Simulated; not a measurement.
We look at the cohesive energy of Fe (bcc, Im-3m) (energy to part it into free atoms). Reaction: Fe (bcc) → Fe (atom). The value is per atom of the solid.

Fe (bcc, Im-3m), 1 atom in the cell; spin state with PBE: net moment 2.2 μB a cell, k-point mesh 30×30×30 on the run's own vectors.
```
CELL_PARAMETERS angstrom
     -1.41578     1.41578     1.41578
      1.41578    -1.41578     1.41578
      1.41578     1.41578    -1.41578
ATOMIC_POSITIONS crystal
  Fe 0.00000 0.00000 0.00000
```

An isolated Fe atom (quintet) in a box of 11 × 11 × 12 Å.

Plane-wave PAW calculations with the program, its PAW set soft_1, cutoff 500 eV. The structures are at rest with PBE; other levels are single points on them. Neutral cells; Fermi-Dirac smearing of at most 0.10 eV in the solids, energies taken to zero width. The lattices are those relaxed with PBE, so at other levels the solids can be strained. A dispersion term (D3(BJ), or D4 for r2SCAN) was computed beside these levels and is taken off wherever the name lacks it. Space groups of crystals are read within 0.01 Å. No zero-point or thermal terms. Spin states are those reached from the starting moments, not proven ground states. The state moves with the level: Fe (bcc) has a net moment of 2.6 μB with r2SCAN and 2.2 μB with PBE.

Problem. Predict the value from r2SCAN.

Solution. 4.65 eV/atom, for Fe (bcc) → Fe (atom).
